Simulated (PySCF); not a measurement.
A species of formula C3H8O2 has this rotational fingerprint, computed with CAM-B3LYP/def2-SVPD in PySCF (dipole) on a GFN2-xTB geometry, gas phase:

- Rotational constants: A = 13475, B = 2704, C = 2448 MHz
- Dipole components: |μa| = 2.22 D, |μb| = 1.18 D, |μc| = 0.08 D
- Inertial defect: -17.93 u·Å²
- κ: -0.95

Task: Which structure is it? (One computed conformer of each.)
A. `[CH3:1][O:2][CH2:3][O:4][CH3:5]` with C1–O2–C3–O4 -67°, O2–C3–O4–C5 -68° (dimethoxymethane)
B. `[CH3:1][O:2][CH2:3][CH2:4][OH:5]` with C1–O2–C3–C4 180°, O2–C3–C4–O5 -63°, C3–C4–O5–H 51°
C. `[OH:1][CH2:2][CH2:3][CH2:4][OH:5]` with H–O1–C2–C3 -53°, O1–C2–C3–C4 66°, C2–C3–C4–O5 -62°, C3–C4–O5–H -62°

Result: B. It is COCCO, a near-prolate asymmetric top, point group C1. The candidates at the same level (rigid rotor, commonest isotopes):

```json
{"SMILES": "OCCCO", "A (MHz)": "7633", "B (MHz)": "3991", "C (MHz)": "2916", "μa (D)": "1.62", "μb (D)": "2.10", "μc (D)": "0.57", "Δ (u·Å²)": "-19.53", "point group": "–", "rotor": "asymmetric top"}
{"SMILES": "COCOC", "A (MHz)": "10475", "B (MHz)": "3251", "C (MHz)": "3055", "μa (D)": "0.00", "μb (D)": "0.25", "μc (D)": "0.00", "Δ (u·Å²)": "-38.27", "point group": "C2", "rotor": "near-prolate asymmetric top"}
{"SMILES": "COCCO", "A (MHz)": "13475", "B (MHz)": "2704", "C (MHz)": "2448", "μa (D)": "2.22", "μb (D)": "1.18", "μc (D)": "0.08", "Δ (u·Å²)": "-17.93", "point group": "C1", "rotor": "near-prolate asymmetric top"}
```

`COCOC` has C 25 % too high; `OCCCO` has B 48 % too high. No structure here is proved a minimum.

Run times: 3 timed runs behind this (TDDFT CAM-B3LYP/def2-SVPD; inputs of 13 atoms) took 16 to 19 s of wall time each, on one thread (processor not recorded).
